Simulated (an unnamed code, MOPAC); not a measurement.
Molecule: C3H7, net charge 0, doublet state. SMILES: C[CH]C
Geometry: optimised at B3LYP-D3(BJ)/def2-TZVP (unnamed code).

Unscaled harmonic wavenumbers (cm⁻¹) in rising order, each level at its own optimised geometry reached from this structure; the order of modes can differ between levels, and a negative number is imaginary. B3LYP-D3(BJ)/def2-TZVP (unnamed code): 109, 113, 349, 391, 889, 942, 949, 1030, 1148, 1183, 1371, 1410, 1413, 1467, 1476, 1478, 1490, 2938, 2942, 3012, 3013, 3089, 3090, 3175.

AM1 (MOPAC): -33, 38, 429, 595, 937, 981, 1019, 1019, 1247, 1267, 1365, 1370, 1379, 1381, 1402, 1448, 1553, 3024, 3024, 3045, 3046, 3134, 3136, 3206. Zero-point energy 55.8 against 55.0 kcal/mol; where all levels lie over 400 cm⁻¹, the wavenumbers are on average 1.015 times those of B3LYP-D3(BJ)/def2-TZVP. The imaginary mode is about as small as the numerical noise (the rigid motions, which should be zero, come out at up to 27 cm⁻¹ in magnitude), so it does not establish a saddle point. The zero-point energy leaves imaginary modes out.

PM3 (MOPAC): 73, 85, 428, 568, 874, 918, 938, 941, 1166, 1189, 1291, 1372, 1380, 1389, 1390, 1413, 1526, 3051, 3052, 3065, 3069, 3085, 3157, 3159. Zero-point energy 55.2 against 55.0 kcal/mol; where all levels lie over 400 cm⁻¹, the wavenumbers are on average 0.988 times those of B3LYP-D3(BJ)/def2-TZVP. The rigid motions come out at up to 48 cm⁻¹ here, so the two lowest wavenumbers are rough.
